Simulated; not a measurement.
Job for the program: R-PBE/def2-TZVPPD on H2S (SMILES S) with ghost functions, monomers drawn apart or pushed together. Files ending in .json are basis or fitting sets from the Basis Set Exchange.

Input:
```yaml
crystal:
  periodic: [false, false, false]
  atoms:
    - {symbol: S, position_ang: [0.15622602, -0.37545103, -0.31384901]}
    - {symbol: H, position_ang: [0.27778211, -1.63364362, 0.13843912]}
    - {symbol: H, position_ang: [-1.17203866, -0.37163864, -0.11926021]}
basis:
  gaussian:
    orbitals: def2-TZVPPD.json
    ghost_atoms:
      - {symbol: Ge, position_ang: [-0.11460766, 0.67098005, 6.54775975]}
      - {symbol: H, position_ang: [-0.24240861, 0.82144315, 8.07412692]}
      - {symbol: H, position_ang: [-1.12156701, -0.38579287, 6.06826555]}
      - {symbol: H, position_ang: [1.30984984, 0.21974351, 6.20007776]}
      - {symbol: H, position_ang: [-0.41960020, 2.01632586, 5.87703230]}
hamiltonian:
  xc: {name: PBE}
scf: {lower_state_search: off}
```

Output:

```
WARN dft: RAYON_NUM_THREADS=2 ignored (pool sized by the plan → 2); use --threads N
Functional definition: PBE
these checks for a lower state are left out or cut short: stability, starts, cluster_reference, orbital_swaps, neighbouring_geometries, increment
integrals: 0.10 GiB planned
1012 factors; their error is unknown
mean field: 0.66 GiB planned
mean field evaluation 1: about -10862.7938 eV, gradient 1.6e1 eV
mean field evaluation 2: about -10862.7200 eV, gradient 1.9e1 eV
mean field evaluation 4: about -10863.5916 eV, gradient 9.5e-1 eV
mean field evaluation 8: about -10863.5817 eV, gradient 1.5e-3 eV
mean field -10863.58165340 eV, -399.2292621625 hartree, gradient 1.1e-6 eV, S^2 0.000000; 0 other end points of the search recorded, 0 dependent functions left out
reference -10863.58170637 eV, -399.2292641091 hartree; 9, 9 occupied and 198, 198 virtual orbitals, 1012 factors
Total energy: -10863.58170637 eV, -399.2292641091 hartree
Checks for a lower state left out: stability, starts, cluster_reference, orbital_swaps, neighbouring_geometries, increment
```

Self-consistency was reached.

Cost: very roughly 2.1 core-seconds.
